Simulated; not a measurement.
Results of r²SCAN (plane waves, PAW) for chalcopyrite AgAlS2.

Run with plane-wave cutoff 560 eV, 8×8×8 k mesh, Fermi–Dirac smearing 0.01 eV, no spin polarisation, scalar-relativistic PAW data made under PBE.

Shape and atoms are relaxed at each volume.

Pressure at four volumes; x = ln(V/21.228 Å³). One pressure is withheld.

```tsv
V (Å³/atom)	x	P (GPa)
20.379	-0.0408	?
20.804	-0.0202	1.49
21.228	0.0000	-0.01
22.077	0.0392	-2.51
```

Problem. Pass a parabola P(x) through the three rows shown, estimate the bulk modulus and its pressure derivative near zero pressure, and predict the withheld pressure.

Solution. Slopes between the rows: (-0.01 − (1.49))/(0.0000 − (-0.0202)) = -74.26 and (-2.51 − (-0.01))/(0.0392 − (0.0000)) = -63.78 GPa. Their difference over the span 0.0594 is c = 10.48/0.0594 = 176.4 GPa, so P(x) = 1.49 + (-74.26)(x − (-0.0202)) + 176.4 (x − (-0.0202))(x − (0.0000)). At the middle row B = −dP/dx = −[-74.26 + 176.4 × 0.0202] = 70.7 GPa, and B′ = dB/dP = 2c/B = 5.0. At x = -0.0408 the parabola gives 3.17 GPa; the run gives 3.15 GPa. The Birch–Murnaghan fit to the energies at all volumes has B0 = 70.1 GPa and B′ = 4.7.
